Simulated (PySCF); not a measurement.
Predicted microwave data (PySCF, PBE0-D3(BJ)/def2-TZVP geometry optimisation, gas phase) for one isomer of C5H6O:

* Rotational constants: A = 9686, B = 1758, C = 1516 MHz
* Dipole components: |μa| = 2.76 D, |μb| = 2.66 D, |μc| = 0.00 D
* Inertial defect: -6.25 u·Å²
* κ: -0.94

Question: Which candidate fits, each taken in the one conformer that was computed?
A. `CC#CC(C)=O`
B. `Cc1ccoc1`
C. `Cc1ccco1`

Answer: A. It is CC#CC(C)=O, a near-prolate asymmetric top. The candidates at the same level (rigid rotor, commonest isotopes):

| SMILES | A (MHz) | B (MHz) | C (MHz) | μa (D) | μb (D) | μc (D) | Δ (u·Å²) | point group | rotor |
| --- | --- | --- | --- | --- | --- | --- | --- | --- | --- |
| Cc1ccco1 | 8915 | 3582 | 2597 | 0.34 | 0.47 | 0.01 | -3.14 | near Cs | asymmetric top |
| Cc1ccoc1 | 9015 | 3406 | 2510 | 0.80 | 0.41 | 0.00 | -3.13 | near Cs | asymmetric top |
| CC#CC(C)=O | 9686 | 1758 | 1516 | 2.76 | 2.66 | 0.00 | -6.25 | – | near-prolate asymmetric top |

`Cc1ccoc1` has B 94 % too high; `Cc1ccco1` has B 104 % too high. No structure here is proved a minimum.

Cost: 3 timed runs behind this (PBE0-D3(BJ)/def2-TZVP geometry optimisation; inputs of 12 atoms) took 1.8 to 2.4 min of wall time each, on one thread of various AMD EPYC, Arm Neoverse and Intel Xeon processors. The hosts were shared, so the times are rough.
